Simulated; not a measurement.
C3H5FO can be A, `CO/C=C/F`, or B, `FC1COC1`.

Calculated with an electronic-structure code (gas phase, PBE0-D4/def2-TZVP geometries, no zero-point term in ΔE). CCSD(T)/CBS is the MP2 limit (def2-TZVPP, def2-QZVPP) plus CCSD(T) − MP2 in def2-TZVPP, frozen cores. DFT in def2-TZVPP. B3LYP here is the variant with VWN-RPA as its local correlation; programs differ in this. One conformer a species, not always the lowest.

Question: Which isomer does CCSD(T)/CBS put lower? Give the gap. (Best estimate.)

Answer: the program gave: B, by 1.6 kcal/mol.

Question: Give E(B) − E(A) in kcal/mol with B2PLYP, PBE-D4, ωB97M-V, r2SCAN-D4, B3LYP, PBE0-D4, B3LYP-D4. (Estimate.)

Answer: the program gave: B2PLYP 0.4, PBE-D4 -0.5, ωB97M-V -2.2, r2SCAN-D4 -0.1, B3LYP 2.0, PBE0-D4 -3.0, B3LYP-D4 1.8. The order is the other way round with B2PLYP, B3LYP, B3LYP-D4.

Largest T1 diagnostic: 0.012.

From PBE to PBE0 (25 % exact exchange), in def2-TZVPP and without D4, E(B) − E(A) moves by −2.5 kcal/mol. In def2-TZVPP, CCSD(T) changes the Hartree–Fock value by −1.0 kcal/mol (the triples alone add +0.7 kcal/mol) and MP2 changes it by −1.8 kcal/mol.

Wall-clock times of runs on species here (10 atoms): PBE-D4/def2-TZVPP single point (2 runs), 1.5 to 1.6 s each; CCSD(T)/def2-TZVPP single point (2 runs), 78 to 82 s each. They ran on 4 threads of Arm Neoverse V2. The hosts were shared, so the times are rough. The program was a development build.
